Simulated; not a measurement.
# Molecular dynamics of F2H2Si

Input file:

```yaml
crystal:
  periodic: [false, false, false]
  atoms:
    - { symbol: Si, position_ang: [-0.024582, 0.0, -0.017306] }
    - { symbol: F, position_ang: [0.000623, 0.0, 1.591594] }
    - { symbol: F, position_ang: [1.500833, 0.0, -0.529462] }
    - { symbol: H, position_ang: [-0.676437, 1.242432, -0.478363] }
    - { symbol: H, position_ang: [-0.676437, -1.242432, -0.478363] }
basis:
  gaussian: { orbitals: def2-SVP }
hamiltonian:
  xc: r2scanh
md:
  timestep: 1.0
  n_steps: 250
  ensemble: nve
  temperature: 400.0
  initial_velocities: maxwell_boltzmann
  seed: 911808
```

Command:

```bash
$ dft run input.yaml --threads 1 --pin off --max-ram 2048MiB --backend cpu --events-out ev --progress --plain --runs-dir out
```

It starts from a relaxed structure.

Output, in part (one step line in 3, the closing report, with atoms numbered from 0):

```
md step     0: t =     0.00 fs  T =   400.0 K  F+E_penalty+E_count = -13336.71310712 eV  E_kin = 0.155112 eV  conserved = -13336.55799512 eV  (24 SCF iters)
md step     3: t =     3.00 fs  T =   216.8 K  F+E_penalty+E_count = -13336.63968806 eV  E_kin = 0.084056 eV  conserved = -13336.55563201 eV  (22 SCF iters)
md step     6: t =     6.00 fs  T =   156.3 K  F+E_penalty+E_count = -13336.61685252 eV  E_kin = 0.060592 eV  conserved = -13336.55626002 eV  (24 SCF iters)
md step     9: t =     9.00 fs  T =   108.7 K  F+E_penalty+E_count = -13336.59875360 eV  E_kin = 0.042153 eV  conserved = -13336.55660032 eV  (22 SCF iters)
md step    12: t =    12.00 fs  T =   120.1 K  F+E_penalty+E_count = -13336.60209086 eV  E_kin = 0.046576 eV  conserved = -13336.55551463 eV  (23 SCF iters)
md step    15: t =    15.00 fs  T =   322.5 K  F+E_penalty+E_count = -13336.68264387 eV  E_kin = 0.125065 eV  conserved = -13336.55757909 eV  (22 SCF iters)
md step    18: t =    18.00 fs  T =   228.3 K  F+E_penalty+E_count = -13336.64399726 eV  E_kin = 0.088524 eV  conserved = -13336.55547322 eV  (22 SCF iters)
md step    21: t =    21.00 fs  T =   283.8 K  F+E_penalty+E_count = -13336.66719157 eV  E_kin = 0.110068 eV  conserved = -13336.55712345 eV  (22 SCF iters)
md step    24: t =    24.00 fs  T =   132.6 K  F+E_penalty+E_count = -13336.60735556 eV  E_kin = 0.051421 eV  conserved = -13336.55593438 eV  (22 SCF iters)
md step    27: t =    27.00 fs  T =   101.8 K  F+E_penalty+E_count = -13336.59575910 eV  E_kin = 0.039462 eV  conserved = -13336.55629705 eV  (24 SCF iters)
md step    30: t =    30.00 fs  T =   151.2 K  F+E_penalty+E_count = -13336.61521051 eV  E_kin = 0.058629 eV  conserved = -13336.55658139 eV  (22 SCF iters)
md step    33: t =    33.00 fs  T =   133.3 K  F+E_penalty+E_count = -13336.60697257 eV  E_kin = 0.051691 eV  conserved = -13336.55528179 eV  (22 SCF iters)
md step    36: t =    36.00 fs  T =   330.8 K  F+E_penalty+E_count = -13336.68600748 eV  E_kin = 0.128285 eV  conserved = -13336.55772246 eV  (22 SCF iters)
md step    39: t =    39.00 fs  T =   215.0 K  F+E_penalty+E_count = -13336.63878606 eV  E_kin = 0.083367 eV  conserved = -13336.55541942 eV  (22 SCF iters)
md step    42: t =    42.00 fs  T =   243.3 K  F+E_penalty+E_count = -13336.65166250 eV  E_kin = 0.094360 eV  conserved = -13336.55730207 eV  (23 SCF iters)
md step    45: t =    45.00 fs  T =   142.1 K  F+E_penalty+E_count = -13336.61104740 eV  E_kin = 0.055096 eV  conserved = -13336.55595144 eV  (23 SCF iters)
md step    48: t =    48.00 fs  T =   119.8 K  F+E_penalty+E_count = -13336.60193933 eV  E_kin = 0.046467 eV  conserved = -13336.55547223 eV  (23 SCF iters)
md step    51: t =    51.00 fs  T =   286.6 K  F+E_penalty+E_count = -13336.66891005 eV  E_kin = 0.111141 eV  conserved = -13336.55776864 eV  (22 SCF iters)
md step    54: t =    54.00 fs  T =   191.9 K  F+E_penalty+E_count = -13336.62939249 eV  E_kin = 0.074397 eV  conserved = -13336.55499561 eV  (24 SCF iters)
md step    57: t =    57.00 fs  T =   307.4 K  F+E_penalty+E_count = -13336.67693229 eV  E_kin = 0.119199 eV  conserved = -13336.55773356 eV  (22 SCF iters)
md step    60: t =    60.00 fs  T =   162.0 K  F+E_penalty+E_count = -13336.61843153 eV  E_kin = 0.062814 eV  conserved = -13336.55561739 eV  (22 SCF iters)
md step    63: t =    63.00 fs  T =   150.4 K  F+E_penalty+E_count = -13336.61430080 eV  E_kin = 0.058327 eV  conserved = -13336.55597383 eV  (23 SCF iters)
md step    66: t =    66.00 fs  T =   195.6 K  F+E_penalty+E_count = -13336.63305817 eV  E_kin = 0.075834 eV  conserved = -13336.55722405 eV  (23 SCF iters)
md step    69: t =    69.00 fs  T =   128.7 K  F+E_penalty+E_count = -13336.60502838 eV  E_kin = 0.049919 eV  conserved = -13336.55510923 eV  (22 SCF iters)
md step    72: t =    72.00 fs  T =   289.0 K  F+E_penalty+E_count = -13336.66964528 eV  E_kin = 0.112053 eV  conserved = -13336.55759213 eV  (23 SCF iters)
md step    75: t =    75.00 fs  T =   182.0 K  F+E_penalty+E_count = -13336.62601136 eV  E_kin = 0.070557 eV  conserved = -13336.55545424 eV  (24 SCF iters)
md step    78: t =    78.00 fs  T =   243.8 K  F+E_penalty+E_count = -13336.65129545 eV  E_kin = 0.094538 eV  conserved = -13336.55675751 eV  (23 SCF iters)
md step    81: t =    81.00 fs  T =   175.6 K  F+E_penalty+E_count = -13336.62469552 eV  E_kin = 0.068106 eV  conserved = -13336.55658947 eV  (22 SCF iters)
md step    84: t =    84.00 fs  T =   115.7 K  F+E_penalty+E_count = -13336.60064798 eV  E_kin = 0.044861 eV  conserved = -13336.55578685 eV  (23 SCF iters)
md step    87: t =    87.00 fs  T =   209.9 K  F+E_penalty+E_count = -13336.63844090 eV  E_kin = 0.081391 eV  conserved = -13336.55704951 eV  (23 SCF iters)
md step    90: t =    90.00 fs  T =   147.7 K  F+E_penalty+E_count = -13336.61254998 eV  E_kin = 0.057290 eV  conserved = -13336.55526035 eV  (22 SCF iters)
md step    93: t =    93.00 fs  T =   315.5 K  F+E_penalty+E_count = -13336.67970298 eV  E_kin = 0.122344 eV  conserved = -13336.55735861 eV  (22 SCF iters)
md step    96: t =    96.00 fs  T =   232.9 K  F+E_penalty+E_count = -13336.64623684 eV  E_kin = 0.090331 eV  conserved = -13336.55590534 eV  (23 SCF iters)
md step    99: t =    99.00 fs  T =   217.4 K  F+E_penalty+E_count = -13336.64107784 eV  E_kin = 0.084297 eV  conserved = -13336.55678095 eV  (22 SCF iters)
md step   102: t =   102.00 fs  T =   155.0 K  F+E_penalty+E_count = -13336.61646012 eV  E_kin = 0.060098 eV  conserved = -13336.55636234 eV  (23 SCF iters)
md step   105: t =   105.00 fs  T =    70.2 K  F+E_penalty+E_count = -13336.58241958 eV  E_kin = 0.027235 eV  conserved = -13336.55518486 eV  (20 SCF iters)
md step   108: t =   108.00 fs  T =   244.9 K  F+E_penalty+E_count = -13336.65241549 eV  E_kin = 0.094972 eV  conserved = -13336.55744322 eV  (22 SCF iters)
md step   111: t =   111.00 fs  T =   209.0 K  F+E_penalty+E_count = -13336.63623494 eV  E_kin = 0.081038 eV  conserved = -13336.55519709 eV  (22 SCF iters)
md step   114: t =   114.00 fs  T =   343.1 K  F+E_penalty+E_count = -13336.69071362 eV  E_kin = 0.133048 eV  conserved = -13336.55766546 eV  (22 SCF iters)
md step   117: t =   117.00 fs  T =   221.0 K  F+E_penalty+E_count = -13336.64173686 eV  E_kin = 0.085698 eV  conserved = -13336.55603882 eV  (22 SCF iters)
md step   120: t =   120.00 fs  T =   126.2 K  F+E_penalty+E_count = -13336.60458027 eV  E_kin = 0.048941 eV  conserved = -13336.55563963 eV  (22 SCF iters)
md step   123: t =   123.00 fs  T =   174.7 K  F+E_penalty+E_count = -13336.62513106 eV  E_kin = 0.067738 eV  conserved = -13336.55739281 eV  (22 SCF iters)
md step   126: t =   126.00 fs  T =    86.5 K  F+E_penalty+E_count = -13336.58831210 eV  E_kin = 0.033547 eV  conserved = -13336.55476556 eV  (24 SCF iters)
md step   129: t =   129.00 fs  T =   292.7 K  F+E_penalty+E_count = -13336.67132373 eV  E_kin = 0.113499 eV  conserved = -13336.55782432 eV  (22 SCF iters)
md step   132: t =   132.00 fs  T =   211.3 K  F+E_penalty+E_count = -13336.63761130 eV  E_kin = 0.081931 eV  conserved = -13336.55567981 eV  (22 SCF iters)
md step   135: t =   135.00 fs  T =   240.7 K  F+E_penalty+E_count = -13336.64970977 eV  E_kin = 0.093354 eV  conserved = -13336.55635557 eV  (22 SCF iters)
md step   138: t =   138.00 fs  T =   221.1 K  F+E_penalty+E_count = -13336.64296595 eV  E_kin = 0.085732 eV  conserved = -13336.55723360 eV  (22 SCF iters)
md step   141: t =   141.00 fs  T =    84.9 K  F+E_penalty+E_count = -13336.58803803 eV  E_kin = 0.032928 eV  conserved = -13336.55511005 eV  (24 SCF iters)
md step   144: t =   144.00 fs  T =   205.8 K  F+E_penalty+E_count = -13336.63719598 eV  E_kin = 0.079808 eV  conserved = -13336.55738782 eV  (22 SCF iters)
md step   147: t =   147.00 fs  T =   122.8 K  F+E_penalty+E_count = -13336.60288277 eV  E_kin = 0.047631 eV  conserved = -13336.55525177 eV  (24 SCF iters)
md step   150: t =   150.00 fs  T =   272.3 K  F+E_penalty+E_count = -13336.66247697 eV  E_kin = 0.105579 eV  conserved = -13336.55689809 eV  (23 SCF iters)
md step   153: t =   153.00 fs  T =   257.3 K  F+E_penalty+E_count = -13336.65642266 eV  E_kin = 0.099795 eV  conserved = -13336.55662791 eV  (22 SCF iters)
md step   156: t =   156.00 fs  T =   205.0 K  F+E_penalty+E_count = -13336.63559253 eV  E_kin = 0.079488 eV  conserved = -13336.55610433 eV  (23 SCF iters)
md step   159: t =   159.00 fs  T =   223.2 K  F+E_penalty+E_count = -13336.64347645 eV  E_kin = 0.086545 eV  conserved = -13336.55693129 eV  (22 SCF iters)
md step   162: t =   162.00 fs  T =   103.6 K  F+E_penalty+E_count = -13336.59531202 eV  E_kin = 0.040186 eV  conserved = -13336.55512601 eV  (22 SCF iters)
md step   165: t =   165.00 fs  T =   257.1 K  F+E_penalty+E_count = -13336.65700512 eV  E_kin = 0.099691 eV  conserved = -13336.55731445 eV  (23 SCF iters)
md step   168: t =   168.00 fs  T =   197.8 K  F+E_penalty+E_count = -13336.63238347 eV  E_kin = 0.076717 eV  conserved = -13336.55566607 eV  (23 SCF iters)
md step   171: t =   171.00 fs  T =   256.9 K  F+E_penalty+E_count = -13336.65669477 eV  E_kin = 0.099632 eV  conserved = -13336.55706313 eV  (22 SCF iters)
md step   174: t =   174.00 fs  T =   208.9 K  F+E_penalty+E_count = -13336.63741296 eV  E_kin = 0.081015 eV  conserved = -13336.55639803 eV  (23 SCF iters)
md step   177: t =   177.00 fs  T =   114.1 K  F+E_penalty+E_count = -13336.59957082 eV  E_kin = 0.044227 eV  conserved = -13336.55534337 eV  (23 SCF iters)
md step   180: t =   180.00 fs  T =   229.5 K  F+E_penalty+E_count = -13336.64651834 eV  E_kin = 0.088991 eV  conserved = -13336.55752759 eV  (22 SCF iters)
md step   183: t =   183.00 fs  T =   130.0 K  F+E_penalty+E_count = -13336.60535686 eV  E_kin = 0.050399 eV  conserved = -13336.55495831 eV  (23 SCF iters)
md step   186: t =   186.00 fs  T =   269.3 K  F+E_penalty+E_count = -13336.66203406 eV  E_kin = 0.104446 eV  conserved = -13336.55758805 eV  (22 SCF iters)
md step   189: t =   189.00 fs  T =   190.8 K  F+E_penalty+E_count = -13336.62988639 eV  E_kin = 0.073992 eV  conserved = -13336.55589432 eV  (22 SCF iters)
md step   192: t =   192.00 fs  T =   174.5 K  F+E_penalty+E_count = -13336.62351498 eV  E_kin = 0.067649 eV  conserved = -13336.55586617 eV  (23 SCF iters)
md step   195: t =   195.00 fs  T =   231.0 K  F+E_penalty+E_count = -13336.64706441 eV  E_kin = 0.089562 eV  conserved = -13336.55750288 eV  (23 SCF iters)
md step   198: t =   198.00 fs  T =   110.4 K  F+E_penalty+E_count = -13336.59769237 eV  E_kin = 0.042807 eV  conserved = -13336.55488545 eV  (22 SCF iters)
md step   201: t =   201.00 fs  T =   260.1 K  F+E_penalty+E_count = -13336.65850006 eV  E_kin = 0.100879 eV  conserved = -13336.55762107 eV  (23 SCF iters)
md step   204: t =   204.00 fs  T =   171.1 K  F+E_penalty+E_count = -13336.62181318 eV  E_kin = 0.066342 eV  conserved = -13336.55547095 eV  (22 SCF iters)
md step   207: t =   207.00 fs  T =   255.4 K  F+E_penalty+E_count = -13336.65555583 eV  E_kin = 0.099028 eV  conserved = -13336.55652776 eV  (24 SCF iters)
md step   210: t =   210.00 fs  T =   256.0 K  F+E_penalty+E_count = -13336.65628200 eV  E_kin = 0.099257 eV  conserved = -13336.55702548 eV  (22 SCF iters)
md step   213: t =   213.00 fs  T =   162.6 K  F+E_penalty+E_count = -13336.61859812 eV  E_kin = 0.063039 eV  conserved = -13336.55555935 eV  (24 SCF iters)
md step   216: t =   216.00 fs  T =   228.4 K  F+E_penalty+E_count = -13336.64584011 eV  E_kin = 0.088575 eV  conserved = -13336.55726502 eV  (23 SCF iters)
md step   219: t =   219.00 fs  T =    94.5 K  F+E_penalty+E_count = -13336.59176985 eV  E_kin = 0.036629 eV  conserved = -13336.55514095 eV  (23 SCF iters)
md step   222: t =   222.00 fs  T =   225.2 K  F+E_penalty+E_count = -13336.64429075 eV  E_kin = 0.087315 eV  conserved = -13336.55697574 eV  (22 SCF iters)
md step   225: t =   225.00 fs  T =   200.6 K  F+E_penalty+E_count = -13336.63391453 eV  E_kin = 0.077798 eV  conserved = -13336.55611666 eV  (22 SCF iters)
md step   228: t =   228.00 fs  T =   240.1 K  F+E_penalty+E_count = -13336.64967972 eV  E_kin = 0.093102 eV  conserved = -13336.55657750 eV  (22 SCF iters)
md step   231: t =   231.00 fs  T =   259.9 K  F+E_penalty+E_count = -13336.65766601 eV  E_kin = 0.100768 eV  conserved = -13336.55689843 eV  (22 SCF iters)
md step   234: t =   234.00 fs  T =   123.5 K  F+E_penalty+E_count = -13336.60313608 eV  E_kin = 0.047890 eV  conserved = -13336.55524616 eV  (22 SCF iters)
md step   237: t =   237.00 fs  T =   224.6 K  F+E_penalty+E_count = -13336.64454119 eV  E_kin = 0.087088 eV  conserved = -13336.55745304 eV  (23 SCF iters)
md step   240: t =   240.00 fs  T =   110.3 K  F+E_penalty+E_count = -13336.59796779 eV  E_kin = 0.042757 eV  conserved = -13336.55521101 eV  (22 SCF iters)
md step   243: t =   243.00 fs  T =   221.7 K  F+E_penalty+E_count = -13336.64323225 eV  E_kin = 0.085990 eV  conserved = -13336.55724212 eV  (22 SCF iters)
md step   246: t =   246.00 fs  T =   214.4 K  F+E_penalty+E_count = -13336.63938546 eV  E_kin = 0.083121 eV  conserved = -13336.55626427 eV  (22 SCF iters)
md step   249: t =   249.00 fs  T =   188.6 K  F+E_penalty+E_count = -13336.62873387 eV  E_kin = 0.073140 eV  conserved = -13336.55559427 eV  (23 SCF iters)
md step   250: t =   250.00 fs  T =   241.3 K  F+E_penalty+E_count = -13336.64995903 eV  E_kin = 0.093566 eV  conserved = -13336.55639275 eV  (22 SCF iters)
Total energy: -13336.64996535 eV, -490.1128463207 hartree
Atom 0 at    -0.022601    -0.001008     0.000972 Å, force    -0.057746     0.453358    -1.279384 eV/Å
Atom 1 at    -0.012820    -0.000500     1.595493 Å, force     0.197163     0.013960     0.474076 eV/Å
Atom 2 at     1.518228     0.000494    -0.561952 Å, force    -1.047175    -0.017570     0.466579 eV/Å
Atom 3 at    -0.743013     1.260584    -0.474062 Å, force     0.568406    -0.646791     0.267191 eV/Å
Atom 4 at    -0.739537    -1.232379    -0.453031 Å, force     0.339353     0.197042     0.071537 eV/Å
Dipole moment:    -0.247159    -0.010741    -0.148123 e Å
```

All steps were run. The conserved energy stayed within 0.68 meV per atom of its start (net change 0.32 meV per atom), so the integration is sound. Over the second half the temperature averaged 0.50 of the 400 K drawn at the start: a run that starts near a minimum puts about half its kinetic energy into the potential. A run of 0.25 ps of so small a system gives no equilibrium averages.

The same pairs are bonded in the first frame and the last. Pairs count as bonded within 1.25 times the sum of covalent radii (0.12 Å more for H–H).

Last frame:

```xyz
5
Properties=species:S:1:pos:R:3
Si -0.023 -0.001 0.001
F -0.013 -0.001 1.595
F 1.518 0.001 -0.562
H -0.743 1.261 -0.474
H -0.740 -1.232 -0.453
```

Run time: 8.5 min on 1 thread of Arm Neoverse V1, on a shared host, peak memory 0.11 GiB.
